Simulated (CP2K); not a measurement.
# C3H5Cl (allyl chloride) at PM3

Aim: the vertical singlet–triplet gap of C3H5Cl (allyl chloride) at PM3, from 2 runs. 

The results are computed with CP2K 2026.2.

4 further runs of the same task are left out: 1 that didn't finish, 3 set aside as unsound or not needed.

## 1. The structure to begin with

C3H5Cl: 9 atoms, total charge 0, spin state singlet. As SMILES, `C=CCCl`. The shape is that of a PBE0-D4/def2-TZVP optimisation. This is one conformer, not always the lowest.

Bond lengths: C1–C2 1.325 Å, C2–C3 1.483 Å, C3–Cl4 1.795 Å, C1–H5 1.083 Å, C1–H6 1.085 Å, C2–H7 1.087 Å, C3–H8 1.089 Å, C3–H9 1.090 Å. Some angles: C1–C2–C3 123.4°, C2–C3–Cl4 111.0°, C1–C2–H7 120.5°, C3–C2–H7 116.1°, C2–C1–H5 121.5°, C2–C1–H6 121.4°, C2–C3–H8 111.7°, C2–C3–H9 111.8°, Cl4–C3–H8 107.1°, Cl4–C3–H9 105.6°.

## 2. The energy at PM3

Contents of molecule.xyz:

```xyz
9

C     -0.295350     1.315190    -0.447700
C      0.370210     0.171280    -0.388240
C      0.080190    -0.891510     0.604460
Cl    -0.392790    -2.419870    -0.209260
H     -0.044240     2.079040    -1.173800
H     -1.115830     1.528620     0.230150
H      1.180420    -0.031190    -1.083310
H     -0.740340    -0.613990     1.264520
H      0.957740    -1.137570     1.203200
```

Contents of qs.inp:

```
&FORCE_EVAL
  METHOD Quickstep
  &DFT
    # Quickstep
    &QS
      METHOD PM3
      EPS_DEFAULT 1.0E-10
      &SE
        &COULOMB
          CUTOFF [angstrom] 50
          RC_RANGE [angstrom] 0
        &END COULOMB
        &EXCHANGE
          CUTOFF [angstrom] 50
          RC_RANGE [angstrom] 0
        &END EXCHANGE
      &END SE
    &END QS
    &POISSON
      PERIODIC NONE
      POISSON_SOLVER ANALYTIC
    &END POISSON
    # SCF settings
    &SCF
      SCF_GUESS ATOMIC
      EPS_SCF 1.0E-07
      MAX_SCF 100
      ADDED_MOS 8
      &DIAGONALIZATION
        ALGORITHM STANDARD
      &END DIAGONALIZATION
      &MIXING
        METHOD DIRECT_P_MIXING
        ALPHA 0.4
      &END MIXING
    &END SCF
    # extra output
    &PRINT
      &MOMENTS
        PERIODIC F
        REFERENCE COM
        MAX_MOMENT 1
      &END MOMENTS
      &MO ON
        ENERGIES T
        OCCUPATION_NUMBERS T
        NDIGITS 6
        &EACH
          QS_SCF 0
        &END EACH
        ADD_LAST NUMERIC
      &END MO
      &HIRSHFELD OFF
      &END HIRSHFELD
    &END PRINT
  &END DFT
  &SUBSYS
    # box in angstrom
    &CELL
      ABC 12.3 14.5 12.4
      PERIODIC NONE
    &END CELL
    &TOPOLOGY
      COORD_FILE_NAME molecule.xyz
      COORD_FILE_FORMAT XYZ
      &CENTER_COORDINATES
      &END CENTER_COORDINATES
    &END TOPOLOGY
  &END SUBSYS
&END FORCE_EVAL
&GLOBAL
  PROJECT qs
  RUN_TYPE ENERGY
  PRINT_LEVEL MEDIUM
&END GLOBAL
```

Launch:

```bash
$ OMP_NUM_THREADS=1 cp2k.psmp -i qs.inp -o qs.out
```

The program printed:

```text
CP2K| version string:                                       CP2K version 2026.2
 CP2K| Input file name                                                    qs.inp

 GLOBAL| Basis set file name                                           BASIS_SET
 GLOBAL| Potential file name                                           POTENTIAL
 GLOBAL| Coordinate file name                                       molecule.xyz
 GLOBAL| Method name                                                        CP2K
 GLOBAL| Project name                                                         qs
 GLOBAL| Run type                                                         ENERGY
 GLOBAL| FFT library                                                       FFTW3
 GLOBAL| Diagonalization library                                       ScaLAPACK
 GLOBAL| Global print level                                               MEDIUM
 GLOBAL| Total number of message passing processes                             1
 GLOBAL| Number of threads for this process                                    1
 GLOBAL| CPU model name                                                  UNKNOWN

 CELL| Volume [angstrom^3]:                                          2211.540000
 CELL| Vector a [angstrom]:      12.300     0.000     0.000   |a| =    12.300000
 CELL| Vector b [angstrom]:       0.000    14.500     0.000   |b| =    14.500000
 CELL| Vector c [angstrom]:       0.000     0.000    12.400   |c| =    12.400000
 CELL| Angle (b,c), alpha [degree]:                                    90.000000
 CELL| Angle (a,c), beta  [degree]:                                    90.000000
 CELL| Angle (a,b), gamma [degree]:                                    90.000000
 CELL| Numerically orthorhombic:                                             YES
 CELL| Periodicity                                                          NONE

 GENERATE|  Preliminary Number of Bonds generated:                             0
 GENERATE|  Achieved consistency in connectivity generation.

                                   2008 - 2015

 SEMIEMPIRICAL|                             Coulomb Integral cutoff/taper values
 SEMIEMPIRICAL| Cutoff [a.u.]                                             94.486
 SEMIEMPIRICAL| Taper  [a.u.]                                             94.486
 SEMIEMPIRICAL| Range  [a.u.]                                              0.000

 SEMIEMPIRICAL|                            Exchange Integral cutoff/taper values
 SEMIEMPIRICAL| Cutoff [a.u.]                                             94.486
 SEMIEMPIRICAL| Taper  [a.u.]                                             94.486
 SEMIEMPIRICAL| Range  [a.u.]                                              0.000

 ATOMIC KIND INFORMATION

  1. Atomic kind: C                                     Number of atoms:       3

     Orbital Basis Set                                             Carbon_STO-6G

       Number of orbital shell sets:                                           2
       Number of orbital shells:                                               2
       Number of primitive Cartesian functions:                               12
       Number of Cartesian basis functions:                                    4
       Number of spherical basis functions:                                    4
       Norm type:                                                              2

     AE Potential information for                                         Carbon
       Gaussian exponent of the core charge distribution:               3.373250
       Electronic configuration (s p d ...):                       2   2   0   0

  2. Atomic kind: Cl                                    Number of atoms:       1

     Orbital Basis Set                                           Chlorine_STO-6G

       Number of orbital shell sets:                                           2
       Number of orbital shells:                                               2
       Number of primitive Cartesian functions:                               12
       Number of Cartesian basis functions:                                    4
       Number of spherical basis functions:                                    4
       Norm type:                                                              2

     AE Potential information for                                       Chlorine
       Gaussian exponent of the core charge distribution:               2.040608
       Electronic configuration (s p d ...):                       2   5   0   0

  3. Atomic kind: H                                     Number of atoms:       5

     Orbital Basis Set                                           Hydrogen_STO-6G

       Number of orbital shell sets:                                           1
       Number of orbital shells:                                               1
       Number of primitive Cartesian functions:                                6
       Number of Cartesian basis functions:                                    1
       Number of spherical basis functions:                                    1
       Norm type:                                                              2

     AE Potential information for                                       Hydrogen
       Gaussian exponent of the core charge distribution:              12.500000
       Electronic configuration (s p d ...):                       1   0   0   0

 MOLECULE KIND INFORMATION

 All atoms are their own molecule, skipping detailed information

 TOTAL NUMBERS AND MAXIMUM NUMBERS

  Total number of            - Atomic kinds:                                   3
                             - Atoms:                                          9
                             - Shell sets:                                    13
                             - Shells:                                        13
                             - Primitive Cartesian functions:                 78
                             - Cartesian basis functions:                     21
                             - Spherical basis functions:                     21

  Maximum angular momentum of the orbital basis functions:                     1

 MODULE QUICKSTEP: ATOMIC COORDINATES IN ANGSTROM

   Atom Kind Element         X             Y             Z       Z(eff)     Mass
      1    1 C     6      5.822355      8.735605      5.706940   4.0000  12.0107
      2    1 C     6      6.487915      7.591695      5.766400   4.0000  12.0107
      3    1 C     6      6.197895      6.528905      6.759100   4.0000  12.0107
      4    2 Cl   17      5.724915      5.000545      5.945380   7.0000  35.4530
      5    3 H     1      6.073465      9.499455      4.980840   1.0000   1.0079
      6    3 H     1      5.001875      8.949035      6.384790   1.0000   1.0079
      7    3 H     1      7.298125      7.389225      5.071330   1.0000   1.0079
      8    3 H     1      5.377365      6.806425      7.419160   1.0000   1.0079
      9    3 H     1      7.075445      6.282845      7.357840   1.0000   1.0079

 SCF PARAMETERS         Density guess:                                    ATOMIC
                        --------------------------------------------------------
                        max_scf:                                             100
                        max_scf_history:                                       0
                        max_diis:                                              4
                        --------------------------------------------------------
                        eps_scf:                                        1.00E-07
                        eps_scf_history:                                0.00E+00
                        eps_diis:                                       1.00E-01
                        eps_eigval:                                     1.00E-05
                        --------------------------------------------------------
                        level_shift [a.u.]:                             0.000000
                        added MOs                                         8    0
                        --------------------------------------------------------
                        Mixing method:                           DIRECT_P_MIXING
                        --------------------------------------------------------
                        No outer SCF

 PW_GRID| Information for grid number                                          1
 PW_GRID| Cutoff [a.u.]                                                      1.0
 PW_GRID| spherical cutoff:                                                   NO
 PW_GRID|   Bounds   1             -6       5                Points:          12
 PW_GRID|   Bounds   2             -7       7                Points:          15
 PW_GRID|   Bounds   3             -6       5                Points:          12
 PW_GRID| Volume element (a.u.^3)   6.909         Volume (a.u.^3)     14924.2119
 PW_GRID| Grid span                                                    FULLSPACE

 POISSON| Solver                                                        ANALYTIC
 POISSON| Periodicity                                                       NONE

 Extrapolation method: initial_guess

 Number of electrons:                                                         24
 Number of occupied orbitals:                                                 12
 Number of molecular orbitals:                                                20

 Number of orbital functions:                                                 21
 Number of independent orbital functions:                                     21

 SCF WAVEFUNCTION OPTIMIZATION

  Step     Update method      Time    Convergence         Total energy    Change
  ------------------------------------------------------------------------------
     1 P_Mix/Diag. 0.40E+00    0.0     0.66494748       -21.6313278744 -2.16E+01
     2 P_Mix/Diag. 0.40E+00    0.0     0.40725829       -23.5490734653 -1.92E+00
     3 P_Mix/Diag. 0.40E+00    0.0     0.24907894       -24.9736480462 -1.42E+00
     4 P_Mix/Diag. 0.40E+00    0.0     0.15240927       -25.9300964159 -9.56E-01
     5 P_Mix/Diag. 0.40E+00    0.0     0.10328665       -26.5419653645 -6.12E-01
     6 P_Mix/Diag. 0.40E+00    0.0     0.08363458       -26.9235003375 -3.82E-01
     7 DIIS/Diag.  0.78E-02    0.0     0.13751893       -27.1580298445 -2.35E-01
     8 P_Mix/Diag. 0.40E+00    0.0     0.00195167       -27.5203435632 -3.62E-01
     9 DIIS/Diag.  0.15E-03    0.0     0.00180118       -27.5203453897 -1.83E-06
    10 DIIS/Diag.  0.25E-03    0.0     0.00065842       -27.5203500883 -4.70E-06
    11 DIIS/Diag.  0.38E-03    0.0     0.00059940       -27.5203489563  1.13E-06
    12 DIIS/Diag.  0.27E-03    0.0     0.00085550       -27.5203501241 -1.17E-06
    13 DIIS/Diag.  0.44E-03    0.0     0.00215844       -27.5203486550  1.47E-06
    14 DIIS/Diag.  0.31E-05    0.0     0.00001153       -27.5203509137 -2.26E-06
    15 DIIS/Diag.  0.52E-06    0.0     0.00000159       -27.5203509138 -1.23E-10
    16 DIIS/Diag.  0.23E-06    0.0     0.00000045       -27.5203509138 -4.71E-12
    17 DIIS/Diag.  0.19E-06    0.0     0.00000062       -27.5203509138 -4.97E-13
    18 DIIS/Diag.  0.82E-07    0.0     0.00000026       -27.5203509138 -5.76E-13
    19 DIIS/Diag.  0.65E-07    0.0     0.00000022       -27.5203509138 -3.55E-14
    20 DIIS/Diag.  0.93E-07    0.0     0.00000017       -27.5203509138  7.82E-14
    21 DIIS/Diag.  0.70E-07    0.0     0.00000012       -27.5203509138 -8.53E-14
    22 DIIS/Diag.  0.50E-07    0.0     0.00000005       -27.5203509138 -2.13E-14

  *** SCF run converged in    22 steps ***

  Core-core repulsion energy [eV]:                           1402.75684868593976
  Core Hamiltonian energy [eV]:                             -1114.31139187692861
  Two-electron integral energy [eV]:                        -2074.62457878302803
  Electronic energy [eV]:                                   -2151.62368126844285

  Total energy [eV]:                                         -748.86683258250298

  Atomic reference energy [eV]:                               749.03668474167523
  Heat of formation [kcal/mol]:                                 3.91688415127687

 MO| EIGENVALUES AND OCCUPATION NUMBERS
 MO|
 MO|  Index      Eigenvalue [a.u.]        Eigenvalue [eV]             Occupation
 MO|      1              -2.025394             -55.113785               2.000000
 MO|      2              -1.281407             -34.868871               2.000000
 MO|      3              -0.958190             -26.073688               2.000000
 MO|      4              -0.737447             -20.066959               2.000000
 MO|      5              -0.620230             -16.877326               2.000000
 MO|      6              -0.576314             -15.682314               2.000000
 MO|      7              -0.535352             -14.567669               2.000000
 MO|      8              -0.496833             -13.519507               2.000000
 MO|      9              -0.466396             -12.691281               2.000000
 MO|     10              -0.393465             -10.706718               2.000000
 MO|     11              -0.386419             -10.515004               2.000000
 MO|     12              -0.380773             -10.361357               2.000000
 MO|     13               0.016053               0.436829               0.000000
 MO|     14               0.057070               1.552940               0.000000
 MO|     15               0.114197               3.107468               0.000000
 MO|     16               0.128836               3.505818               0.000000
 MO|     17               0.132061               3.593556               0.000000
 MO|     18               0.140218               3.815512               0.000000
 MO|     19               0.146799               3.994604               0.000000
 MO|     20               0.191375               5.207567               0.000000
 MO| Sum:                                                              24.000000
 MO| E(Fermi):           -0.380773 a.u.        -10.361357 eV
 MO| Band gap:            0.396826 a.u.         10.798186 eV

 POPULATION ANALYSIS

  # Atom   Element   Kind        Atomic population                    Net charge
       1      C         1                 4.125370                     -0.125370
       2      C         1                 4.172061                     -0.172061
       3      C         1                 4.027359                     -0.027359
       4      Cl        2                 7.077234                     -0.077234
       5      H         3                 0.914959                      0.085041
       6      H         3                 0.917240                      0.082760
       7      H         3                 0.892482                      0.107518
       8      H         3                 0.938493                      0.061507
       9      H         3                 0.934802                      0.065198
 # Total charge                          24.000000                     -0.000000

 SE_DIPOLE| Dipole type                                             non-periodic
 SE_DIPOLE| Moment [a.u.]          -0.14526612      -0.54744743      -0.24274671
 SE_DIPOLE| Moment [Debye]         -0.36922961      -1.39147244      -0.61700052
 SE_DIPOLE| Derivative [a.u.]       0.00000000       0.00000000       0.00000000

 ENERGY| Total FORCE_EVAL ( QS ) energy [hartree]            -27.520350913798580

 MEMORY| Estimated peak process memory [MiB]                                 138

 -------------------------------------------------------------------------------
 ----                             MULTIGRID INFO                            ----
 -------------------------------------------------------------------------------
 total grid count     :           930              cutoff [a.u.]            1.00

 -------------------------------------------------------------------------------
 -                                                                             -
 -                                T I M I N G                                  -
 -                                                                             -
 -------------------------------------------------------------------------------
 SUBROUTINE                       CALLS  ASD         SELF TIME        TOTAL TIME
                                MAXIMUM       AVERAGE  MAXIMUM  AVERAGE  MAXIMUM
 CP2K                                 1  1.0    0.002    0.002    0.032    0.032
 qs_energies                          1  2.0    0.000    0.000    0.025    0.025
 scf_env_do_scf                       1  3.0    0.000    0.000    0.024    0.024
 scf_env_do_scf_inner_loop           22  4.0    0.001    0.001    0.024    0.024
 qs_scf_new_mos                      22  5.0    0.000    0.000    0.016    0.016
 calculate_dm_sparse                 22  6.0    0.000    0.000    0.010    0.010
 cp_dbcsr_plus_fm_fm_t               22  7.0    0.000    0.000    0.010    0.010
 dbcsr_multiply_generic              22  8.0    0.001    0.001    0.007    0.007
 qs_ks_update_qs_env                 22  5.0    0.000    0.000    0.005    0.005
 rebuild_ks_matrix                   22  6.0    0.000    0.000    0.005    0.005
 build_se_fock_matrix                22  7.0    0.000    0.000    0.005    0.005
 make_m2s                            44  9.0    0.000    0.000    0.004    0.004
 build_fock_matrix_coulomb           22  8.0    0.001    0.001    0.004    0.004
 qs_init_subsys                       1  2.0    0.000    0.000    0.002    0.002
 dbcsr_finalize                     387 10.2    0.001    0.001    0.002    0.002
 -------------------------------------------------------------------------------

 -------------------------------------------------------------------------------
```

Wall time 0.22 s (1 thread of Arm Neoverse V2, shared host).

(Part 1 of 2 ends here.)
